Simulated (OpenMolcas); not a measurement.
**C3H4O2 (SMILES O=C1CCO1): the vertical ionisation energy from total energies**

The species is C3H4O2 (9 atoms), meant as a singlet with charge 0. As SMILES, `O=C1CCO1`. Geometry: relaxed at GFN2-xTB.

Both states at this one shape; open shells run unrestricted unless said. 1 Eh = 27.2114 eV.

```
                        level     program  singlet C3H4O2 (Eh)  doublet [C3H4O2]+ (Eh)  HOMO of the first (eV)
               B3LYP5/cc-pVDZ  OpenMolcas          -267.026816             -266.647060                   -7.51
B3LYP5/cc-pVTZ (RICD fitting)  OpenMolcas          -267.115055             -266.728904                   -7.80
```

Problem. Work out the vertical ionisation energy at each level.

Solution. 
1. B3LYP5/cc-pVDZ: -266.647060 − (-267.026816) = 0.379756 Eh = 10.33 eV; −ε(HOMO) = 7.51 eV.
2. B3LYP5/cc-pVTZ (RICD fitting): -266.728904 − (-267.115055) = 0.386151 Eh = 10.51 eV; −ε(HOMO) = 7.80 eV.

No measured value is set beside it here; the levels span 10.33 to 10.51 eV.

Cost: 4 timed runs behind this (inputs of 9 atoms) took 20 s to 2.9 min of wall time each, on one thread of Arm Neoverse V1. Launch command of the longest: `pymolcas job.inp > job.log`. The hosts were shared with other jobs, which can slow a run.
